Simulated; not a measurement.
The first iterations of a band of AlClH3N + H2 (8 atoms, charge 0, multiplicity 1).

Theory: RKS PBE0-D4/6-31G* in the program.

```
movable images  : 5
climbing image  : yes
spring          : 5.0 eV/Å²
optimiser       : quadratic models (default)
start path      : through a guess of the saddle point
force threshold : 0.03 eV/Å
iteration limit : 60
end points      : relaxed
```

Image 0:

```xyz
8
Properties=species:S:1:pos:R:3
Al 0.041 -0.314 0.271
N 0.025 -0.439 2.033
H -0.794 -0.636 2.592
H 0.846 -0.349 2.616
H 1.360 -0.022 -0.543
Cl -1.793 -0.597 -0.730
H -0.691 2.895 0.653
H -0.541 2.461 1.240
```

Image 6:

```xyz
8
Properties=species:S:1:pos:R:3
Al -0.090 0.576 -0.020
N -0.139 0.298 2.024
H -0.835 -0.419 2.231
H 0.757 -0.017 2.393
H 1.324 -0.063 -0.397
Cl -1.796 -0.665 -0.484
H -0.361 2.145 -0.138
H -0.406 1.146 2.522
```

| iteration | highest image above the first end (eV) | largest band force component (eV/Å) |
| --- | --- | --- |
| 1 | 2.263 | 3.673 |
| 2 | 1.093 | 2.344 |
| 3 | 0.974 | 2.118 |
| 4 | 0.728 | 0.626 |

Q: Does the band converge within its limit, and where does its top end?

A: It converged. It ended after 13 iterations with the highest image 0.784 eV above the first end. A vibrational analysis at the climbing image gives one clearly imaginary mode, 1278i cm⁻¹: a first-order saddle point. The orbitals stay closed-shell, which can raise the energy where a bond breaks towards radicals; this wasn't checked here.

Time of the run: 2.7 min on 1 thread of Arm Neoverse V1 (shared host), peak memory 0.12 GiB.
